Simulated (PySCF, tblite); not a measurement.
Scan of CH₂, singlet (an excited state: the ground state is a triplet): symmetric bend, bond length relaxed. Scanned: H-C-H angle. Other coordinates (C-H bond length) were minimised at PBE0/def2-TZVP.

Levels of theory: GFN2-xTB, 300 K electronic temperature (tblite); CCSD(T) on RHF/cc-pVTZ, 1 core orbital frozen (PySCF).

Energies relative to the lowest point of each profile, in mEh; the last columns give the difference from CCSD(T):

| a / ° | GFN2-xTB | CCSD(T) | GFN2-xTB − CCSD(T) |
|---|---|---|---|
| 180 | 32.3 | 50.7 | -18.4 |
| 172 | 31.9 | 49.5 | -17.6 |
| 164 | 30.6 | 46.1 | -15.5 |
| 156 | 28.1 | 40.6 | -12.5 |
| 148 | 23.8 | 33.3 | -9.6 |
| 140 | 17.8 | 25.2 | -7.5 |
| 132 | 11.2 | 17.2 | -5.9 |
| 124 | 5.7 | 10.0 | -4.3 |
| 116 | 1.7 | 4.3 | -2.6 |
| 108 | 0.0 | 0.8 | -0.8 |
| 100 | 0.8 | 0.0 | 0.8 |
| 92 | 4.7 | 2.2 | 2.6 |
| 84 | 12.1 | 7.6 | 4.5 |
| 76 | 23.4 | 16.6 | 6.7 |
| 68 | 38.8 | 29.3 | 9.5 |
| 60 | 58.5 | 45.7 | 12.8 |

GFN2-xTB is furthest from CCSD(T) at 180 (-18.4 mEh, below); its mean absolute difference over the points is 8.2 mEh. Towards 180° the two non-bonding carbon orbitals become degenerate and the singlet becomes a two-configuration state (¹Δg when linear). A single RHF determinant describes this poorly, so CCSD(T) is itself unreliable there, and the difference near 180° is not a measure of GFN2-xTB's error alone.
